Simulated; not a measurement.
# Strength of the O–C bond: C3H5O2 → C2H3O + H2CO

Species: C3H5O2 `[CH2]OC(C)=O`, doublet; C2H3O (acetyl radical) `C[C]=O`, doublet; H2CO (formaldehyde) `C=O`, singlet. 

Shapes, held fixed at every level: PBE0-D4/def2-TZVP. Flexible molecules stand in one conformer, not always the lowest. Programs: an electronic-structure code. The zero-point and thermal change to 298 K, harmonic and unscaled (PBE0-D4/def2-TZVP), is -9.2 kJ/mol.

```tsv
level	kind	ΔH(298 K) (kJ/mol)	less CCSD(T)/CBS estimate	core time (sum over the molecules)
HF/def2-SVP	Hartree–Fock	+98.3	+6.2	–
PBE-D4/def2-TZVPP	GGA	+105.2	+13.1	16 s
PBE0-D4/def2-TZVPP	global hybrid	+116.4	+24.3	19 s
r2SCAN0-D4/def2-TZVPP	global hybrid	+125.5	+33.4	30 s
wB97M-V/def2-TZVPP	range-separated hybrid	+99.9	+7.8	57 s
MP2/def2-SVP	perturbation theory	+88.8	-3.3	–
CCSD(T)/CBS estimate	coupled cluster or CI	+92.1	0.0	40 min
```

The highest level, CCSD(T)/CBS estimate, gives ΔH(298 K) = +92.1 kJ/mol; the levels span +88.8 to +125.5. A fragment pairs its electrons up again, so this isn't a typical strength of such a bond. The column of differences is taken from that level and isn't an error. No measured value is set beside it here. Open shells run unrestricted unless RO is named. The CBS estimate extrapolates MP2 from def2-TZVPP and def2-QZVPP and adds CCSD(T) − MP2 in the triple-zeta set, cores frozen. Core time is wall time times threads, on shared x86 and Arm servers, and rough.

Timing: 18 of the runs behind this (inputs of 4 to 10 atoms) needed 0.3 s to 1.8 min of wall time each (median 3.2 s), on 2 to 4 threads of AMD EPYC 7B13 (where recorded). For example: PBE-D4/def2-TZVPP single point (3 runs), 0.4 to 2.4 s each; PBE0-D4/def2-TZVP vibrational analysis (3 runs), 4 s to 1.8 min each. The times give a sense of scale, and aren't a controlled comparison. Some hosts were shared, so the times are rough. The program was a development build.
